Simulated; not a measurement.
Input:

Input:
```yaml
crystal:
  periodic: [false, false, false]
  atoms:
    - {symbol: C, position_ang: [-0.05316392, -0.04635286, -0.58158914]}
    - {symbol: O, position_ang: [-0.06242287, 0.00239196, 0.58918395]}
    - {symbol: H, position_ang: [0.81836650, 0.25898153, -1.22393672]}
basis:
  gaussian:
    orbitals: aug-cc-pVDZ
magnetization: {spin_polarized: true, initial_magnetization: 1}
correlation: {method: ccsd_t, electrons: outside_noble_gas}
output: {forces: true}
```

Predict the final energy.

-113.59916 Eh (CCSD(T)/aug-cc-pVDZ). The basis has 55 functions.

It need not be the lowest isomer of its formula.
